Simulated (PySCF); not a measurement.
## Substituent effects on chemical shifts

Parent skeleton `[cH:1]1[cH:2][cH:3][s:4][cH:5]1`; one hydrogen on atom 3 is replaced by X. Hydrogens on one atom are averaged.

[PySCF 2.14: GFN2-xTB structure; σ from GIAO-PBE0/pcSseg-1; in vacuum; a single conformation; one averaged value for each set of equivalent atoms; relativity neglected]

Scale: TMS for ¹³C (σ = 186.93 ppm) and ¹H (σ = 31.72 ppm); ³³S (σ = 503.73 ppm) vs CS2 (reference shieldings calculated alike).

Parent (X = H): C1 130.8, C2 130.8, C3 133.8, S4 225.6, C5 133.8, H(C1) 7.27, H(C2) 7.27, H(C5) 7.22 ppm. Effects are Δδ = δ(X) − δ(H), positive for deshielding.

Known members:
| X | C1 | C2 | C3 | S4 | C5 | H(C1) | H(C2) | H(C5) |
| --- | --- | --- | --- | --- | --- | --- | --- | --- |
| SSiH3 | +1.4 | -0.6 | +12.9 | +7.9 | -2.6 | -0.11 | -0.19 | -0.31 |
| CN | +1.0 | +12.9 | -13.1 | +46.8 | +7.8 | +0.01 | +0.48 | +0.23 |
| iPr | -0.7 | -4.6 | +31.9 | -17.3 | -2.3 | -0.31 | -0.32 | -0.13 |
| COCF3 | +2.8 | +13.2 | +13.3 | +29.3 | +15.3 | +0.12 | +0.97 | +0.69 |

Four more derivatives gave (Δδ, ppm):
| compound | C1 | C2 | C3 | S4 | C5 | H(C1) | H(C2) | H(C5) |
| --- | --- | --- | --- | --- | --- | --- | --- | --- |
| 1 | +1.3 | -4.8 | +10.7 | -16.8 | -2.9 | -0.17 | +0.22 | -0.23 |
| 2 | +0.5 | -21.9 | +29.7 | -34.6 | -13.1 | -0.23 | -1.05 | -0.70 |
| 3 | +1.8 | -6.5 | +33.8 | +9.3 | -5.4 | -0.12 | -0.33 | -0.43 |
| 4 | -0.1 | +6.3 | +0.8 | +37.3 | +1.0 | -0.23 | +0.01 | -0.22 |

Problem. Their substituents are 2-furyl, N(SiH3)2, cPent, propynyl. Which is which?

Solution. 1: X = 2-furyl (c1coc(-c2cccs2)c1); 2: X = N(SiH3)2 ([SiH3]N([SiH3])c1cccs1); 3: X = cPent (c1csc(C2CCCC2)c1); 4: X = propynyl (CC#Cc1cccs1).

Timing: 9 timed runs behind this (PBE0/pcSseg-1 NMR shielding; inputs of 9 to 22 atoms) took 6.8 to 60 s of wall time each (median 23 s), on one thread (processor not recorded).
